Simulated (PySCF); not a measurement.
Order these species by their calculated properties.

All species are isolated and taken at one optimised geometry, non-relativistic unless stated; the electronic structure was computed with PySCF and density fitting.

The conformers computed, where there is a choice (atom-mapped SMILES and torsion angles):
- `[CH3:1]/[C:2]([SiH3:3])=[P:4]/[CH:5]1[CH2:6][CH2:7][CH2:8]1`: C2–P4–C5–C6 175°
- `[CH2:1]=[CH:2][CH2:3][c:4]1[cH:5][cH:6][cH:7][cH:8][s+:9]1`: C1–C2–C3–C4 -118°, C2–C3–C4–C5 82°
- `[CH2:1]=[CH:2][CH2:3][CH:4]=[C:5]=[O:6]`: C1–C2–C3–C4 -117°, C2–C3–C4–C5 -109°
- `[CH3:1][O:2]/[C:3]([C:4]#[N:5])=[C:6](/[F:7])[C:8]#[N:9]`: C1–O2–C3–C4 0°
- `[F:1][C:2]([F:3])=[C:4]([F:5])[C:6]1[CH2:7][S:8][CH2:9]1`: C2–C4–C6–C7 0°
- `[H]/[P:4]=[C:3](\[CH:2]=[CH2:1])[Si:5]([CH3:6])([CH3:7])[CH3:8]`: C1–C2–C3–P4 179°, C2–C3–Si5–C6 -174°

The conformers of `CO[Si@H]1CC[P@@H+](C)CC1` aren't listed.

Task: Rank by HOMO energy, lowest first (PBE0/pcSseg-1 at GFN2-xTB geometries).
A. `C#P` (CHP)
B. `Cc1ccco1` (C5H6O)
C. `C1(/P=C(\[SiH3])C)CCC1` (C6H13PSi)
D. `c1cc[s+]c(CC=C)c1` ([C8H9S]+)
E. `FC(F)=CCl` (C2HClF2)

Result: D (-11.51 eV), A (-8.17 eV), E (-7.59 eV), C (-6.89 eV), B (-6.31 eV).

Task: By how much do the two ends of that ranking differ?

Result: By 5.20 eV, between `Cc1ccco1` and `C=CCc1cccc[s+]1`.

Task: Rank by HOMO–LUMO gap, lowest first (PBE0/pcSseg-1 at GFN2-xTB geometries).
A. `CO[Si@H]1CC[P@@H+](C)CC1`
B. `C/C([SiH3])=P/C1CCC1`
C. `CO/C(C#N)=C(/F)C#N`
D. `C=CCC=C=O`
E. `c1oc(cc1)C`

Result: C (5.02 eV), B (5.22 eV), D (5.77 eV), E (6.81 eV), A (7.86 eV).

Task: By how much do the two ends of that ranking differ?

Result: By 2.84 eV, between `CO[Si@H]1CC[P@@H+](C)CC1` and `CO/C(C#N)=C(/F)C#N`.

Task: Rank by smallest rotational constant, highest first (GFN2-xTB).
A. `C1[C](CS1)C(F)=C(F)F` [radical]
B. `C=CCC1=CC=CC=[S+]1`
C. `Cc1ccco1`
D. `[H]/P=C(\C=C)[Si](C)(C)C`

Result: C (2.597 GHz), D (0.863 GHz), B (0.781 GHz), A (0.624 GHz).

Task: By how much do the two ends of that ranking differ?

Result: By 1.973 GHz, between `Cc1ccco1` and `FC(F)=C(F)[C]1CSC1` [doublet state].

Task: Rank by dipole moment, highest first (PBE0/pcSseg-1 at GFN2-xTB geometries).
A. `FC(F)=CCl` (C2HClF2)
B. `Cc1ccco1` (C5H6O)
C. `C[Si](C)(C)/C(C=C)=P/[H]` (C6H13PSi)
D. `C#P` (CHP)
E. `C=CCC=C=O` (C5H6O)
F. `C/C([SiH3])=P/C1CCC1` (C6H13PSi)

Result: E (1.69 D), C (1.41 D), A (1.04 D), F (0.83 D), B (0.60 D), D (0.45 D).

Time and hardware: 10 timed runs behind this (inputs of 3 to 25 atoms) took 1.8 s to 2.5 min of wall time each (median 32 s), on one thread of various AMD EPYC, Arm Neoverse and Intel Xeon processors (where recorded). Some hosts were shared with other jobs, which can slow a run.
